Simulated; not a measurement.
The same path of C2H6FNOS (12 atoms, charge 0, multiplicity 1) was run twice with different band settings. The coordinate that changes most is the dihedral H7–N1–C2–F4.

Theory: RKS LDA/6-31G.

Relaxed end points:

```xyz
12
Properties=species:S:1:pos:R:3
N -1.455 -0.443 0.894
C -0.463 0.278 0.267
O -1.003 0.896 -0.850
F 0.079 1.365 1.131
C 0.775 -0.539 -0.029
S 2.025 0.590 -0.868
H -2.399 -0.066 0.837
H -1.216 -1.020 1.695
H -0.265 1.416 -1.279
H 1.223 -0.921 0.903
H 0.520 -1.372 -0.702
H 2.257 -0.240 -1.963
```

```xyz
12
Properties=species:S:1:pos:R:3
N -1.456 -0.443 0.892
C -0.463 0.277 0.267
O -1.001 0.898 -0.850
F 0.079 1.365 1.132
C 0.775 -0.539 -0.028
S 2.027 0.588 -0.868
H -1.218 -1.024 1.691
H -2.401 -0.066 0.838
H -0.261 1.418 -1.277
H 1.222 -0.918 0.905
H 0.521 -1.374 -0.699
H 2.253 -0.237 -1.968
```

Common settings: spring 5.0 eV/Å²; optimiser quadratic models (default); start path IDPP; force threshold 0.05 eV/Å; end points relaxed.

| run | movable images | climbing image | iteration limit |
| --- | --- | --- | --- |
| 1 | 9 | yes | 33 |
| 2 | 6 | no | 60 |

(1) What does each run give, and how far can it be trusted?

## Answers

(1) Run 1: converged after 7 iterations, highest image 0.174 eV above the first end. A vibrational analysis at the climbing image gives one clearly imaginary mode, 130i cm⁻¹: a first-order saddle point.
Run 2: converged after 7 iterations, highest image 0.173 eV above the first end. No image climbed, so the highest image needn't sit at the top of the path.
Limits of this set-up: no polarisation functions.

Wall-clock times: LDA/6-31G relaxation (2 runs, 12 atoms), 74 to 81 s each; LDA/6-31G vibrational analysis, 2.6 min; LDA/6-31G path search (2 runs, 12 atoms), 2.2 to 3.2 min each. They ran on one thread of Arm Neoverse V2. Launch command: `dft run input.yaml --threads 1 --pin off --max-ram 2048MiB --backend cpu --events-out ev --progress --plain --runs-dir out`. The times give a sense of scale, and aren't a controlled comparison. The hosts were shared with other jobs. The program was a development build.
